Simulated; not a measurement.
Species: C2H7N, charge 0, singlet. C2H7N (N-methylmethanamine, SMILES CNC).
B3LYP-D3(BJ)/def2-TZVP minimum from the program:
```
N
H 1 1.0122
C 1 1.4533 2 109.85
H 3 1.0907 1 109.81 2 53.61
H 3 1.0928 4 107.72 1 -119.03
H 3 1.1029 4 108.38 5 -115.97
C 1 1.4533 2 109.85 3 -124.94
H 7 1.0907 1 109.81 2 -53.61
H 7 1.0928 8 107.72 1 119.03
H 7 1.1029 8 108.38 9 115.97
```
Charge 0, spin multiplicity 1.

Atomisation energy term by term, kcal/mol (programs: the program). Radicals and triplets start from unrestricted determinants; spin-orbit coupling is neglected. Cores are frozen in correlated methods. Rows without X2C or -DK are non-relativistic. CBS(X,Y): correlation extrapolated as X^-3, Hartree-Fock from the larger set. A bracket is a step between two methods taken in the basis named. 'core' is core correlation in cc-pwCVTZ, 'X2C' scalar relativity in cc-pVTZ-DK, both at CCSD(T). Where a partner has so few electrons that a lower coupled-cluster level is exact, that level stands in.

```tsv
term	basis	kcal/mol
Hartree-Fock	cc-pVQZ	635.18
CCSD correlation	CBS(cc-pVTZ,cc-pVQZ)	222.09
(T)	CBS(cc-pVTZ,cc-pVQZ)	11.26
CCSDT(Q) - CCSD(T)	cc-pVDZ	0.46
core correlation	cc-pwCVTZ	2.89
scalar relativity	X2C, cc-pVTZ-DK	-0.66
minus zero-point energy	B3LYP-D3(BJ)/def2-TZVP, harmonic	-57.78
sum: D0		813.4
```
